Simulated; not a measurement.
Elastic constant C44 (GPa) of 31 elemental metals, computed with PBEsol (plane waves, PAW) and with r²SCAN (plane waves, PAW). The set holds measured phases with no doubt noted on the run or the magnetic state but for the caveats below. 5 more of the class have both values but aren't in it, for one of these reasons: built or high-temperature cells, doubts on the run or the magnetic state, unlike cells, values of zero, layered or molecular crystals. Solids without a value at one level (not run, failed, or a magnetic order lost), or held back for tests, aren't counted.

Every twentieth of the way through the set, in order of the shift (worked out from unrounded values):

```tsv
solid	PBEsol	r²SCAN	shift (%)
fcc Sr	12.4	8.93	-28
double-hcp La	16.5	12.3	-26
fcc Pt	76.3	58.7	-23
fcc Au	39.6	31.7	-19.9
fcc Ag	55.8	45.7	-18.2
bcc Cs	1.48	1.23	-17.4
bcc Ba	11.3	9.36	-16.9
fcc Pb	20.2	17.1	-15.5
hcp Y	26.4	23.3	-11.9
fcc Rh	211	197	-6.5
hcp Re	174	164	-5.8
hcp Tc	149	140	-5.7
fcc Cu	95.9	93.7	-2.3
fcc Ir	283	277	-2.2
hcp Os	278	276	-0.8
bcc Na	6.54	6.49	-0.7
hcp Cd	15.9	16.6	+4.1
hcp Mg	19.3	22.2	+15.0
hcp Ti	43.0	51.7	+20
fcc Ca	14.3	17.4	+22
hcp Zr	22.2	34.4	+55
```

The shift from PBEsol to r²SCAN has a median of -5.8 %, and eight in ten lie between -23 % and +20 %; r²SCAN is the larger in 8 of 31. Each level is at its own cell, so the shift holds the change of volume too.

The program's runs of these crystals have no spin polarisation. A magnetic state wasn't tried for fcc Pd, hcp Sc, fcc Pt, hcp Ti, hcp Y, fcc Rh with meta-GGA or hybrid levels, which favour moments.

Spin–orbit coupling is left out, also for the solids with elements from indium on (fcc Pt, hcp Os, bcc Ba, double-hcp La, hcp Tl, fcc Ir, hcp Re, bcc Cs, fcc Pb, fcc Au); its size isn't shown.

Each level is taken at its own relaxed cell. The program's density-functional and Hartree–Fock values are scalar-relativistic unless marked +SOC, with PAW data made under PBE.
